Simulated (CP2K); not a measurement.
**CH6NSi− (SMILES CN[SiH2-]): PM3**

What is the vertical ionisation energy of CH6NSi− at PM3? 

The results are computed with CP2K 2026.2.

4 further runs of the same task are left out: 1 that didn't finish, 3 set aside as unsound or not needed.

## 1. The system as given

CH6NSi−: 9 atoms, total charge -1, spin state singlet. As SMILES, `CN[SiH2-]`. The shape is that of a GFN2-xTB optimisation. This is one conformer, not always the lowest.

Bond lengths: C1–N2 1.416 Å, N2–Si3 1.783 Å, C1–H4 1.093 Å, C1–H5 1.106 Å, C1–H6 1.115 Å, N2–H7 1.021 Å, Si3–H8 1.508 Å, Si3–H9 1.526 Å. Some angles: C1–N2–Si3 112.8°, C1–N2–H7 109.3°, Si3–N2–H7 114.4°, N2–C1–H4 107.9°, N2–C1–H5 112.1°, N2–C1–H6 114.9°, N2–Si3–H8 98.4°, N2–Si3–H9 102.7°, H4–C1–H5 108.5°, H4–C1–H6 106.5°.

## 2. A single-point energy at PM3

File run.inp:

```
&GLOBAL
   PROJECT run
   RUN_TYPE ENERGY
   PRINT_LEVEL MEDIUM
&END GLOBAL

&FORCE_EVAL
   METHOD QS
   &DFT
      CHARGE -1
      &QS
         METHOD PM3
         EPS_DEFAULT 1.0E-10
         &SE
            &COULOMB
               CUTOFF [angstrom] 50
               RC_RANGE [angstrom] 0
            &END COULOMB
            &EXCHANGE
               CUTOFF [angstrom] 50
               RC_RANGE [angstrom] 0
            &END EXCHANGE
         &END SE
      &END QS
      &POISSON
         PERIODIC NONE
         POISSON_SOLVER ANALYTIC
      &END POISSON
      &SCF
         SCF_GUESS ATOMIC
         EPS_SCF 1.0E-07
         MAX_SCF 40
         &OT
            MINIMIZER DIIS
            PRECONDITIONER FULL_SINGLE_INVERSE
         &END OT
         &OUTER_SCF
            EPS_SCF 1.0E-07
            MAX_SCF 10
         &END OUTER_SCF
      &END SCF
      &PRINT
         &MOMENTS
            PERIODIC F
            REFERENCE COM
            MAX_MOMENT 1
         &END MOMENTS
         &MO_CUBES
            NLUMO 1
            NHOMO -1
            WRITE_CUBE F
         &END MO_CUBES
         &HIRSHFELD OFF
         &END HIRSHFELD
      &END PRINT
   &END DFT
   &SUBSYS
      &CELL
         ABC 14.8 15.8 15.8
         PERIODIC NONE
      &END CELL
      &COORD
         C     -0.389760     0.812580    -0.765510
         N      0.391490    -0.324920    -0.449390
         Si    -0.285560    -1.275700     0.898250
         H     -1.414350     0.477140    -0.945970
         H     -0.025340     1.329470    -1.673280
         H     -0.444930     1.582690     0.038500
         H      1.363340    -0.041170    -0.319730
         H      0.880510    -2.205590     1.120890
         H     -0.075400    -0.354490     2.096230
      &END COORD
      &TOPOLOGY
         &CENTER_COORDINATES
         &END CENTER_COORDINATES
      &END TOPOLOGY
   &END SUBSYS
&END FORCE_EVAL
```

On the command line:

```bash
$ OMP_NUM_THREADS=1 cp2k.psmp run.inp > run.out
```

Output:

```text
CP2K| version string:                                       CP2K version 2026.2
[...]
 GLOBAL| Method name                                                        CP2K
[...]
 GLOBAL| Run type                                                         ENERGY
[...]
                             - Atoms:                                          9
[...]
                             - Spherical basis functions:                     18
[...]
 Number of electrons:                                                         20
[...]
     1 OT DIIS     0.80E-01    0.0     0.30823065       -12.7619873117 -1.28E+01
[...]
    18 OT DIIS     0.80E-01    0.0     0.00000009       -16.4157526001 -3.45E-13
  *** SCF run converged in    18 steps ***
  Core-core repulsion energy [eV]:                            903.82188339463698
  Core Hamiltonian energy [eV]:                              -678.42882909216155
  Two-electron integral energy [eV]:                        -1344.17679919425700
  Electronic energy [eV]:                                   -1350.51722868929005
  Total energy [eV]:                                         -446.69534529465307
  Atomic reference energy [eV]:                               445.63884024369645
  Heat of formation [kcal/mol]:                               -24.36358719255045
[...]
 SE_DIPOLE| Moment [Debye]         -2.45559812      -4.61981682       2.31744323
 SE_DIPOLE| Derivative [a.u.]       0.00000000       0.00000000       0.00000000
 *** WARNING in qs_scf_post_se.F:140 :: Printing of MO cube files not ***
 *** implemented for Semi-Empirical method.                           ***
 ENERGY| Total FORCE_EVAL ( QS ) energy [hartree]            -16.415752600065819
[...]
```

Run time: 0.52 s. Hardware: 1 thread of Arm Neoverse V2, shared host.

## 3. Doublet neutral CH6NSi, same level

File job.inp:

```
&GLOBAL
    PROJECT job
    RUN_TYPE ENERGY
    PRINT_LEVEL MEDIUM
&END

&FORCE_EVAL
    METHOD QS
    &DFT
        CHARGE 0
        MULTIPLICITY 2
        UNRESTRICTED_KOHN_SHAM T
        &QS
            METHOD PM3
            EPS_DEFAULT 1.0E-10
            &SE
                &COULOMB
                    CUTOFF [angstrom] 50
                    RC_RANGE [angstrom] 0
                &END
                &EXCHANGE
                    CUTOFF [angstrom] 50
                    RC_RANGE [angstrom] 0
                &END
            &END
        &END
        ! cluster boundary conditions
        &POISSON
            PERIODIC NONE
            POISSON_SOLVER ANALYTIC
        &END
        ! self-consistent field
        &SCF
            SCF_GUESS ATOMIC
            EPS_SCF 1.0E-07
            MAX_SCF 150
            ADDED_MOS 4
            &DIAGONALIZATION
                ALGORITHM STANDARD
            &END
            &MIXING
                METHOD DIRECT_P_MIXING
                ALPHA 0.4
            &END
        &END
        ! extra output
        &PRINT
            &MOMENTS
                PERIODIC F
                REFERENCE COM
                MAX_MOMENT 1
            &END
            &MO ON
                ENERGIES T
                OCCUPATION_NUMBERS T
                NDIGITS 6
                &EACH
                    QS_SCF 0
                &END
                ADD_LAST NUMERIC
            &END
            &HIRSHFELD OFF
            &END
        &END
    &END
    &SUBSYS
        &CELL
            ABC [angstrom] 14.8 15.8 15.8
            PERIODIC NONE
        &END
        &COORD
            C     -0.389760     0.812580    -0.765510
            N      0.391490    -0.324920    -0.449390
            Si    -0.285560    -1.275700     0.898250
            H     -1.414350     0.477140    -0.945970
            H     -0.025340     1.329470    -1.673280
            H     -0.444930     1.582690     0.038500
            H      1.363340    -0.041170    -0.319730
            H      0.880510    -2.205590     1.120890
            H     -0.075400    -0.354490     2.096230
        &END
        &TOPOLOGY
            &CENTER_COORDINATES
            &END
        &END
    &END
&END
```

On the command line:

```bash
$ OMP_NUM_THREADS=1 cp2k.psmp -i job.inp > job.out 2>&1
```

Output:

```text
CP2K| version string:                                       CP2K version 2026.2
[...]
 GLOBAL| Method name                                                        CP2K
[...]
 GLOBAL| Run type                                                         ENERGY
[...]
                             - Atoms:                                          9
[...]
                             - Spherical basis functions:                     18
[...]
 Number of electrons:                                                         10
[...]
     1 P_Mix/Diag. 0.40E+00    0.0     0.41310139       -11.6650344187 -1.17E+01
[...]
    50 DIIS/Diag.  0.76E-07    0.0     0.00000009       -16.3354065608 -6.04E-14
  *** SCF run converged in    50 steps ***
  Core-core repulsion energy [eV]:                            903.82188339463698
  Core Hamiltonian energy [eV]:                              -657.45722616271530
  Two-electron integral energy [eV]:                        -1381.74735121916865
  Electronic energy [eV]:                                   -1348.33090177229951
  Total energy [eV]:                                         -444.50901837766258
  Atomic reference energy [eV]:                               445.63884024369645
  Heat of formation [kcal/mol]:                                26.05431324747721
[...]
 SE_DIPOLE| Moment [Debye]          0.21525794      -0.66450293      -0.41135106
 SE_DIPOLE| Derivative [a.u.]       0.00000000       0.00000000       0.00000000
 ENERGY| Total FORCE_EVAL ( QS ) energy [hartree]            -16.335406560756844
[...]
```

Wall time 0.28 s (1 thread of Arm Neoverse V2, shared host).

## 4. Results

Level: PM3.

| quantity | value |
| --- | --- |
| singlet CH6NSi−: total energy | -16.41575 Eh |
| singlet CH6NSi−: heat of formation | -24.4 kcal/mol |
| doublet neutral CH6NSi: total energy | -16.33541 Eh |
| doublet neutral CH6NSi: dipole moment | 0.81 D |
| doublet neutral CH6NSi: HOMO energy (highest over α and β) | -8.53 eV |
| doublet neutral CH6NSi: LUMO energy (lowest over α and β) | -2.10 eV |
| doublet neutral CH6NSi: heat of formation | 26.1 kcal/mol |
| vertical detachment energy (to the doublet neutral) | 2.186 eV |

What this shows: Removing an electron at fixed nuclei costs 2.19 eV (50 kcal/mol).
